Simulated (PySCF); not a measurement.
Choosing a molecule for a target property.

All species are isolated and taken at one optimised geometry (atoms past krypton carry core potentials, spin–orbit coupling is left out); the electronic structure was computed with PySCF and density fitting.

The conformers computed, where there is a choice (atom-mapped SMILES and torsion angles):
- `[O:1]=[S:2](=[O:3])([OH:4])[C:5]([F:6])([F:7])[F:8]`: O1–S2–C5–F6 -57°, H–O4–S2–O1 19°

(1) Wanted: static isotropic polarisability between 40 au and 70 au (CAM-B3LYP/def2-SVPD) and smallest rotational constant below 3 GHz (PBE0-D3(BJ)/def2-SVP), at PBE0-D3(BJ)/def2-SVP geometries. Which candidate meets both?
A. Au(NCMe)(CN) (`CC#[N]->[Au][C]#N`)
B. CdMe2 (`[CH3][Cd][CH3]`)
C. CF3SO3H, `O=S(=O)(O)C(F)(F)F`
D. tetrafluoroethylene, `FC(F)=C(F)F`

Answers

(1) C. Computed values:
```csv
species,static isotropic polarisability,smallest rotational constant
"tetrafluoroethylene, FC(F)=C(F)F",29.0 au,2.051 GHz
"CF3SO3H, O=S(=O)(O)C(F)(F)F",47.0 au,1.563 GHz
CdMe2 ([CH3][Cd][CH3]),59.4 au,3.400 GHz
Au(NCMe)(CN) (CC#[N]->[Au][C]#N),78.9 au,0.749 GHz
```

Wall times with 6 to 9 atoms in the input: PBE0-D3(BJ)/def2-SVP geometry optimisation (4 runs), 14 to 66 s each; TDDFT CAM-B3LYP/def2-SVPD (4 runs), 9 s to 2.9 min each. They ran on one thread of Arm Neoverse V1 (where recorded). This isn't a like-for-like benchmark. Some hosts were shared, so the times are rough.
